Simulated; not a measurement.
in.yaml

```yaml
crystal:
  periodic: [false, false, false]
  atoms:
    - {symbol: Si, position_ang: [0.000000, 0.000000, 0.214000]}
    - {symbol: P, position_ang: [0.000000, 0.000000, -1.911000]}
    - {symbol: H, position_ang: [0.000000, 0.000000, 1.697000]}
basis:
  gaussian: {orbitals: 6-31G, fitting: {mean_field: def2-universal-jkfit}}
magnetization: {spin_polarized: true, initial_magnetization: 0}
correlation: {method: ccsdt, electrons: all}
scf: {lower_state_search: light}
output: {forces: true}
```

```sh
$ dft run in.yaml --threads 1 --pin off --events-out ev --progress --plain --max-ram 2393MiB
```

Log:

```
274 factors; integrals over basis functions are off by at most 7.4e-2 eV
mean field evaluation 1: about -17143.4091 eV, gradient 1.3e1 eV
mean field evaluation 2: about -17142.6260 eV, gradient 1.7e1 eV
mean field evaluation 4: about -17145.0500 eV, gradient 1.9e-1 eV
mean field evaluation 8: about -17145.2278 eV, gradient 1.1e0 eV
mean field evaluation 16: about -17145.1340 eV, gradient 1.4e-1 eV
mean field evaluation 32: about -17145.0355 eV, gradient 9.1e-1 eV
mean field evaluation 64: about -17145.8750 eV, gradient 7.4e-3 eV
mean field evaluation 96: about -17145.8750 eV, gradient 1.5e-6 eV
mean field evaluation 128: about -17145.4433 eV, gradient 3.4e0 eV
mean field evaluation 160: about -17143.2906 eV, gradient 7.4e-3 eV
...
cycle  11  -3.73887512 eV  change   -2.3e-3 eV  update   3.2e-4
cycle  12  -3.73945850 eV  change   -5.8e-4 eV  update   2.0e-4
cycle  13  -3.73972372 eV  change   -2.7e-4 eV  update   1.1e-4
cycle  14  -3.73987732 eV  change   -1.5e-4 eV  update   6.2e-5
cycle  15  -3.74001579 eV  change   -1.4e-4 eV  update   3.3e-5
cycle  16  -3.74001773 eV  change   -1.9e-6 eV  update   1.6e-5
cycle  17  -3.74002496 eV  change   -7.2e-6 eV  update   8.0e-6
cycle  18  -3.74002540 eV  change   -4.4e-7 eV  update   2.7e-6
cycle  19  -3.74002126 eV  change    4.1e-6 eV  update   1.2e-6
cycle  20  -3.74001907 eV  change    2.2e-6 eV  update   7.0e-7
WARN: the results are in doubt because among natural orbitals full CI differs from the method by -0.087 eV
the calculation of the forces begins
Total energy: -17149.61500498 eV, -630.2367270064 hartree
Atom 0 at     0.000000     0.000000     0.214000 Å, force    -0.000000    -0.000000    -1.669128 eV/Å
Atom 1 at     0.000000     0.000000    -1.911000 Å, force     0.000000     0.000000     1.154083 eV/Å
Atom 2 at     0.000000     0.000000     1.697000 Å, force    -0.000000     0.000000     0.515045 eV/Å
Dipole moment:    -0.000000    -0.000000     0.436161 e Å
In doubt: among natural orbitals full CI differs from the method by -0.087 eV
```

Forces (eV/Å):
```
Si   0.000  0.000 -1.669
P    0.000  0.000  1.154
H    0.000  0.000  0.515
```

Ran on 1 thread of Arm Neoverse V2, shared host: 1.9 min wall, 1.7 GiB peak host memory.
